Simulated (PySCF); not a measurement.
Telling isomers of C₃H₅F apart by NMR

Theory: J: B3LYP/pcJ-1, PBE0/pcSseg-1 with gauge-including orbitals, PBE0-D3(BJ)/def2-SVP structure, in PySCF 2.14.0 with density-fitted response routines (a single conformation, in vacuum, relativity neglected, equivalent nuclei averaged).

δ = σ(ref) − σ, references computed at the same level: TMS for 1H (σ = 31.27 ppm) and 13C (σ = 184.41 ppm). Multiplet labels drop J under 1 Hz and among equivalent protons, and merge close values. Unscaled 3J(H,H) run several per cent high. Vicinal couplings that depend on rotamer populations or ring flexing (ring, CH–CH, X–H and H–F types) are those of the one conformer. One-bond C–F couplings are unscaled and too large by tens of Hz. Shifts are as computed. Against solution values, carbons near 30 ppm lie about +2 ppm off and those near 130 ppm about +5 ppm. Of 1309 compounds with measured shifts, 239 miss one by over three times the rms of a fit or turn the order of signals round; such compounds aren't used in these exercises.

(1) Tabulate the signals of `C=CCF`, `C=C(C)F` and their relative energies.

(2) What is the quickest way to tell C=CCF from C=C(C)F?

Results:

(1) 
| SMILES | carbon types | δC | δH | E rel. (kcal/mol) |
| --- | --- | --- | --- | --- |
| C=CCF | 1×CH 2×CH2 | 142.3, 120.3, 83.8 | 5.90 (m, 1H), 5.85 (m, 1H), 5.54 (m, 1H), 4.97 (m, 2H) | 7.7 |
| C=C(C)F | 1×C 1×CH2 1×CH3 | 172.7, 95.3, 20.2 | 4.68 (dd, 1H), 4.37 (d of quint, 1H), 1.88 (dd, 3H) | 0.0 |

Energies are electronic energies at PBE0/pcSseg-1 on these geometries, without zero-point or thermal terms, each for the one conformer computed, which needn't be the lowest.

(2) Both give the same number of carbon signals, but DEPT or the intensities differ. The first has an alkene CH at 142.3 ppm, the second a fully substituted alkene carbon (C) at 172.7 ppm. In the proton spectra the most deshielded non-exchanging signals are 5.90 (m, 1H) and 4.68 (dd, J = 14.4, 1.6 Hz, 1H).

Wall times with 9 atoms in the input: PBE0/pcSseg-1 NMR shielding (2 runs), 4.3 to 4.5 s each; B3LYP/pcJ-1 indirect spin-spin coupling (2 runs), 14 to 16 s each. They ran on one thread of Arm Neoverse V1. The times give a sense of scale, and aren't a controlled comparison. The hosts were shared with other jobs.
